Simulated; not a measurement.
Molecular dynamics of CHBCl

Input:

```yaml
crystal:
  periodic: [false, false, false]
  atoms:
    - { symbol: C, position_ang: [-0.473457, 0.553559, -0.413063] }
    - { symbol: B, position_ang: [0.300032, -0.350748, 0.261361] }
    - { symbol: Cl, position_ang: [1.261756, -1.475136, 1.099297] }
    - { symbol: H, position_ang: [-1.088331, 1.272325, -0.947595] }
magnetization:
  spin_polarized: true
  initial_magnetization: 1
basis:
  gaussian: { orbitals: def2-SVP }
hamiltonian:
  xc: pbe
  dispersion: d4
md:
  timestep: 0.25
  n_steps: 45
  ensemble: nvt_nose_hoover
  temperature: 500.0
  initial_velocities: maxwell_boltzmann
  seed: 853070
  nose_hoover: { tau: 20.0, chain_length: 5 }
```

Run as:

```bash
$ dft run input.yaml --threads 1 --pin off --max-ram 2048MiB --backend cpu --events-out ev --progress --plain --runs-dir out
```

It starts from a relaxed structure.

Output, in part (step lines, the closing report, with atoms numbered from 0):

```
md step     0: t =     0.00 fs  T =   500.0 K  F+E_penalty+E_count = -14236.88291177 eV  E_kin = 0.129260 eV  conserved = -14236.75365177 eV  (805 SCF iters)
md step     1: t =     0.25 fs  T =   497.2 K  F+E_penalty+E_count = -14236.88219851 eV  E_kin = 0.128548 eV  conserved = -14236.75365037 eV  (288 SCF iters)
md step     2: t =     0.50 fs  T =   489.2 K  F+E_penalty+E_count = -14236.88009737 eV  E_kin = 0.126457 eV  conserved = -14236.75364113 eV  (386 SCF iters)
md step     3: t =     0.75 fs  T =   476.3 K  F+E_penalty+E_count = -14236.87676640 eV  E_kin = 0.123144 eV  conserved = -14236.75362431 eV  (198 SCF iters)
md step     4: t =     1.00 fs  T =   459.9 K  F+E_penalty+E_count = -14236.87248013 eV  E_kin = 0.118883 eV  conserved = -14236.75360146 eV  (196 SCF iters)
md step     5: t =     1.25 fs  T =   441.1 K  F+E_penalty+E_count = -14236.86760698 eV  E_kin = 0.114042 eV  conserved = -14236.75357486 eV  (149 SCF iters)
md step     6: t =     1.50 fs  T =   421.8 K  F+E_penalty+E_count = -14236.86257280 eV  E_kin = 0.109045 eV  conserved = -14236.75354748 eV  (153 SCF iters)
md step     7: t =     1.75 fs  T =   403.5 K  F+E_penalty+E_count = -14236.85781397 eV  E_kin = 0.104326 eV  conserved = -14236.75352259 eV  (191 SCF iters)
md step     8: t =     2.00 fs  T =   387.9 K  F+E_penalty+E_count = -14236.85372574 eV  E_kin = 0.100277 eV  conserved = -14236.75350333 eV  (191 SCF iters)
md step     9: t =     2.25 fs  T =   376.0 K  F+E_penalty+E_count = -14236.85061339 eV  E_kin = 0.097202 eV  conserved = -14236.75349216 eV  (190 SCF iters)
md step    10: t =     2.50 fs  T =   368.5 K  F+E_penalty+E_count = -14236.84865364 eV  E_kin = 0.095277 eV  conserved = -14236.75349038 eV  (190 SCF iters)
md step    11: t =     2.75 fs  T =   365.7 K  F+E_penalty+E_count = -14236.84787352 eV  E_kin = 0.094529 eV  conserved = -14236.75349822 eV  (179 SCF iters)
md step    12: t =     3.00 fs  T =   366.8 K  F+E_penalty+E_count = -14236.84814879 eV  E_kin = 0.094837 eV  conserved = -14236.75351432 eV  (143 SCF iters)
md step    13: t =     3.25 fs  T =   371.1 K  F+E_penalty+E_count = -14236.84922389 eV  E_kin = 0.095947 eV  conserved = -14236.75353632 eV  (141 SCF iters)
md step    14: t =     3.50 fs  T =   377.2 K  F+E_penalty+E_count = -14236.85074847 eV  E_kin = 0.097512 eV  conserved = -14236.75356119 eV  (143 SCF iters)
md step    15: t =     3.75 fs  T =   383.5 K  F+E_penalty+E_count = -14236.85232456 eV  E_kin = 0.099138 eV  conserved = -14236.75358570 eV  (141 SCF iters)
md step    16: t =     4.00 fs  T =   388.5 K  F+E_penalty+E_count = -14236.85355679 eV  E_kin = 0.100431 eV  conserved = -14236.75360698 eV  (141 SCF iters)
md step    17: t =     4.25 fs  T =   390.9 K  F+E_penalty+E_count = -14236.85409822 eV  E_kin = 0.101048 eV  conserved = -14236.75362278 eV  (118 SCF iters)
md step    18: t =     4.50 fs  T =   389.6 K  F+E_penalty+E_count = -14236.85368615 eV  E_kin = 0.100725 eV  conserved = -14236.75363172 eV  (148 SCF iters)
md step    19: t =     4.75 fs  T =   384.1 K  F+E_penalty+E_count = -14236.85216472 eV  E_kin = 0.099306 eV  conserved = -14236.75363334 eV  (170 SCF iters)
md step    20: t =     5.00 fs  T =   374.2 K  F+E_penalty+E_count = -14236.84949327 eV  E_kin = 0.096750 eV  conserved = -14236.75362801 eV  (172 SCF iters)
md step    21: t =     5.25 fs  T =   360.2 K  F+E_penalty+E_count = -14236.84574185 eV  E_kin = 0.093124 eV  conserved = -14236.75361671 eV  (169 SCF iters)
md step    22: t =     5.50 fs  T =   342.7 K  F+E_penalty+E_count = -14236.84107657 eV  E_kin = 0.088592 eV  conserved = -14236.75360099 eV  (169 SCF iters)
md step    23: t =     5.75 fs  T =   322.6 K  F+E_penalty+E_count = -14236.83573722 eV  E_kin = 0.083392 eV  conserved = -14236.75358226 eV  (164 SCF iters)
md step    24: t =     6.00 fs  T =   301.0 K  F+E_penalty+E_count = -14236.83001239 eV  E_kin = 0.077809 eV  conserved = -14236.75356232 eV  (161 SCF iters)
md step    25: t =     6.25 fs  T =   279.1 K  F+E_penalty+E_count = -14236.82421231 eV  E_kin = 0.072151 eV  conserved = -14236.75354276 eV  (162 SCF iters)
md step    26: t =     6.50 fs  T =   258.1 K  F+E_penalty+E_count = -14236.81864357 eV  E_kin = 0.066725 eV  conserved = -14236.75352499 eV  (229 SCF iters)
md step    27: t =     6.75 fs  T =   239.1 K  F+E_penalty+E_count = -14236.81358635 eV  E_kin = 0.061807 eV  conserved = -14236.75351017 eV  (226 SCF iters)
md step    28: t =     7.00 fs  T =   222.9 K  F+E_penalty+E_count = -14236.80927542 eV  E_kin = 0.057634 eV  conserved = -14236.75349920 eV  (162 SCF iters)
md step    29: t =     7.25 fs  T =   210.3 K  F+E_penalty+E_count = -14236.80588522 eV  E_kin = 0.054379 eV  conserved = -14236.75349278 eV  (163 SCF iters)
md step    30: t =     7.50 fs  T =   201.7 K  F+E_penalty+E_count = -14236.80351914 eV  E_kin = 0.052148 eV  conserved = -14236.75349117 eV  (162 SCF iters)
md step    31: t =     7.75 fs  T =   197.2 K  F+E_penalty+E_count = -14236.80220354 eV  E_kin = 0.050967 eV  conserved = -14236.75349451 eV  (168 SCF iters)
md step    32: t =     8.00 fs  T =   196.5 K  F+E_penalty+E_count = -14236.80188577 eV  E_kin = 0.050789 eV  conserved = -14236.75350265 eV  (166 SCF iters)
md step    33: t =     8.25 fs  T =   199.2 K  F+E_penalty+E_count = -14236.80243681 eV  E_kin = 0.051486 eV  conserved = -14236.75351513 eV  (167 SCF iters)
md step    34: t =     8.50 fs  T =   204.5 K  F+E_penalty+E_count = -14236.80365841 eV  E_kin = 0.052864 eV  conserved = -14236.75353125 eV  (166 SCF iters)
md step    35: t =     8.75 fs  T =   211.5 K  F+E_penalty+E_count = -14236.80529472 eV  E_kin = 0.054671 eV  conserved = -14236.75354998 eV  (137 SCF iters)
md step    36: t =     9.00 fs  T =   219.0 K  F+E_penalty+E_count = -14236.80704864 eV  E_kin = 0.056611 eV  conserved = -14236.75357006 eV  (99 SCF iters)
md step    37: t =     9.25 fs  T =   225.8 K  F+E_penalty+E_count = -14236.80860249 eV  E_kin = 0.058370 eV  conserved = -14236.75358994 eV  (99 SCF iters)
md step    38: t =     9.50 fs  T =   230.7 K  F+E_penalty+E_count = -14236.80964263 eV  E_kin = 0.059634 eV  conserved = -14236.75360791 eV  (97 SCF iters)
md step    39: t =     9.75 fs  T =   232.6 K  F+E_penalty+E_count = -14236.80988676 eV  E_kin = 0.060121 eV  conserved = -14236.75362218 eV  (97 SCF iters)
md step    40: t =    10.00 fs  T =   230.6 K  F+E_penalty+E_count = -14236.80911234 eV  E_kin = 0.059607 eV  conserved = -14236.75363104 eV  (99 SCF iters)
md step    41: t =    10.25 fs  T =   224.2 K  F+E_penalty+E_count = -14236.80718331 eV  E_kin = 0.057952 eV  conserved = -14236.75363308 eV  (97 SCF iters)
md step    42: t =    10.50 fs  T =   213.2 K  F+E_penalty+E_count = -14236.80407218 eV  E_kin = 0.055124 eV  conserved = -14236.75362740 eV  (97 SCF iters)
md step    43: t =    10.75 fs  T =   198.1 K  F+E_penalty+E_count = -14236.79987362 eV  E_kin = 0.051210 eV  conserved = -14236.75361387 eV  (97 SCF iters)
md step    44: t =    11.00 fs  T =   179.6 K  F+E_penalty+E_count = -14236.79480618 eV  E_kin = 0.046424 eV  conserved = -14236.75359326 eV  (156 SCF iters)
md step    45: t =    11.25 fs  T =   158.9 K  F+E_penalty+E_count = -14236.78919936 eV  E_kin = 0.041087 eV  conserved = -14236.75356737 eV  (261 SCF iters)
Total energy: -14236.78922443 eV, -523.1923539555 hartree
Atom 0 at    -0.513259     0.596290    -0.420769 Å, force     1.173444    -1.296639     0.843062 eV/Å
Atom 1 at     0.308447    -0.339740     0.187735 Å, force     0.213972    -0.370560     0.589899 eV/Å
Atom 2 at     1.274681    -1.493695     1.122852 Å, force    -0.876628     1.090746    -0.982443 eV/Å
Atom 3 at    -1.158875     1.297803    -0.894575 Å, force    -0.510788     0.576453    -0.450518 eV/Å
Dipole moment:    -0.003723     0.008309    -0.002237 e Å
```

All steps were run. The conserved energy stayed within 0.041 meV per atom of its start (net change 0.021 meV per atom), so the integration is sound. The mean temperature of the second half is 55 % below the set value. A run of 0.011 ps of so small a system gives no equilibrium averages.

The same pairs are bonded in the first frame and the last. Pairs count as bonded within 1.25 times the sum of covalent radii (0.12 Å more for H–H).

Last frame:

```xyz
4
Properties=species:S:1:pos:R:3
C -0.513 0.596 -0.421
B 0.308 -0.340 0.188
Cl 1.275 -1.494 1.123
H -1.159 1.298 -0.895
```

The run took 8.1 min on 1 thread of Arm Neoverse V1, with other jobs on the host, peak memory 0.11 GiB.
